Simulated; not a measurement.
Input file for the program: R-PBE0/def2-TZVPP on SiH2 (SMILES [SiH2]).

Input:
```yaml
crystal:
  periodic: [false, false, false]
  atoms:
    - {symbol: Si, position_ang: [-0.00044853, 0.13577710, -0.00000000]}
    - {symbol: H, position_ang: [-1.08686013, -0.93503645, 0.00000000]}
    - {symbol: H, position_ang: [1.09301399, -0.92783541, 0.00000000]}
basis:
  gaussian:
    orbitals: def2-TZVPP
hamiltonian:
  xc: {name: PBE0}
accuracy: high
phonons: {}
scf: {lower_state_search: off}
```

Output:

```
WARN dft: RAYON_NUM_THREADS=1 ignored (pool sized by the plan → 1); use --threads N
Functional definition: PBE0
these checks for a lower state are left out or cut short: stability, starts, cluster_reference, orbital_swaps, neighbouring_geometries, increment
integrals: 0.05 GiB planned
1134 factors; integrals over basis functions are off by at most 2.2e-9 eV
mean field: 0.19 GiB planned
mean field evaluation 1: about -7904.1995 eV, gradient 9.4e0 eV
mean field evaluation 2: about -7904.4744 eV, gradient 4.1e0 eV
mean field evaluation 4: about -7904.5393 eV, gradient 1.4e-1 eV
mean field evaluation 8: about -7904.5393 eV, gradient 1.4e-3 eV
mean field evaluation 16: about -7904.5393 eV, gradient 2.3e-8 eV
mean field -7904.53929363 eV, -290.4864611518 hartree, gradient 2.3e-8 eV, S^2 0.000000; 0 other end points of the search recorded, 0 dependent functions left out
the calculation of the forces begins
reference -7904.53929555 eV, -290.4864612222 hartree; 8, 8 occupied and 62, 62 virtual orbitals, 1134 factors
these checks for a lower state are left out or cut short: stability, starts, cluster_reference, orbital_swaps, neighbouring_geometries, increment
integrals: 0.05 GiB planned
1134 factors; integrals over basis functions are off by at most 2.2e-9 eV
mean field: 0.19 GiB planned
mean field -7904.53925928 eV, -290.4864598895 hartree, gradient 8.0e-9 eV, S^2 0.000000; 0 other end points of the search recorded, 0 dependent functions left out
the calculation of the forces begins
reference -7904.53926120 eV, -290.4864599598 hartree; 8, 8 occupied and 62, 62 virtual orbitals, 1134 factors
these checks for a lower state are left out or cut short: stability, starts, cluster_reference, orbital_swaps, neighbouring_geometries, increment
integrals: 0.05 GiB planned
1134 factors; integrals over basis functions are off by at most 2.2e-9 eV
mean field: 0.19 GiB planned
mean field evaluation 32: about -7904.5393 eV, gradient 1.7e-8 eV
mean field -7904.53925941 eV, -290.4864598942 hartree, gradient 7.8e-9 eV, S^2 0.000000; 0 other end points of the search recorded, 0 dependent functions left out
the calculation of the forces begins
reference -7904.53926133 eV, -290.4864599646 hartree; 8, 8 occupied and 62, 62 virtual orbitals, 1134 factors
these checks for a lower state are left out or cut short: stability, starts, cluster_reference, orbital_swaps, neighbouring_geometries, increment
integrals: 0.05 GiB planned
1134 factors; integrals over basis functions are off by at most 2.2e-9 eV
mean field: 0.19 GiB planned
mean field -7904.53926631 eV, -290.4864601476 hartree, gradient 1.0e-8 eV, S^2 0.000000; 0 other end points of the search recorded, 0 dependent functions left out
the calculation of the forces begins
reference -7904.53926822 eV, -290.4864602179 hartree; 8, 8 occupied and 62, 62 virtual orbitals, 1134 factors
these checks for a lower state are left out or cut short: stability, starts, cluster_reference, orbital_swaps, neighbouring_geometries, increment
integrals: 0.05 GiB planned
1134 factors; integrals over basis functions are off by at most 2.2e-9 eV
mean field: 0.19 GiB planned
mean field -7904.53926639 eV, -290.4864601505 hartree, gradient 1.1e-8 eV, S^2 0.000000; 0 other end points of the search recorded, 0 dependent functions left out
the calculation of the forces begins
reference -7904.53926830 eV, -290.4864602209 hartree; 8, 8 occupied and 62, 62 virtual orbitals, 1134 factors
these checks for a lower state are left out or cut short: stability, starts, cluster_reference, orbital_swaps, neighbouring_geometries, increment
integrals: 0.05 GiB planned
1134 factors; integrals over basis functions are off by at most 2.2e-9 eV
mean field: 0.19 GiB planned
mean field -7904.53928096 eV, -290.4864606862 hartree, gradient 1.3e-8 eV, S^2 0.000000; 0 other end points of the search recorded, 0 dependent functions left out
the calculation of the forces begins
reference -7904.53928288 eV, -290.4864607566 hartree; 8, 8 occupied and 62, 62 virtual orbitals, 1134 factors
these checks for a lower state are left out or cut short: stability, starts, cluster_reference, orbital_swaps, neighbouring_geometries, increment
integrals: 0.05 GiB planned
1134 factors; integrals over basis functions are off by at most 2.2e-9 eV
mean field: 0.19 GiB planned
mean field evaluation 64: about -7904.5393 eV, gradient 2.1e-5 eV
mean field -7904.53928095 eV, -290.4864606856 hartree, gradient 1.1e-8 eV, S^2 0.000000; 0 other end points of the search recorded, 0 dependent functions left out
the calculation of the forces begins
reference -7904.53928286 eV, -290.4864607560 hartree; 8, 8 occupied and 62, 62 virtual orbitals, 1134 factors
Total energy: -7904.53929555 eV, -290.4864612222 hartree
Atom 0 at    -0.000449     0.135777     0.000000 Å, force     0.000000    -0.000004     0.000000 eV/Å
Atom 1 at    -1.086860    -0.935036     0.000000 Å, force     0.000002     0.000002    -0.000000 eV/Å
Atom 2 at     1.093014    -0.927835     0.000000 Å, force    -0.000002     0.000002    -0.000000 eV/Å
Dipole moment:     0.000119    -0.036018    -0.000000 e Å
Vibrations: 1009.96 2046.45 2049.36 cm⁻¹, zero-point energy 0.316517 eV
Checks for a lower state left out: stability, starts, cluster_reference, orbital_swaps, neighbouring_geometries, increment
```

Self-consistency was reached.

Cost: roughly 9 core-seconds.
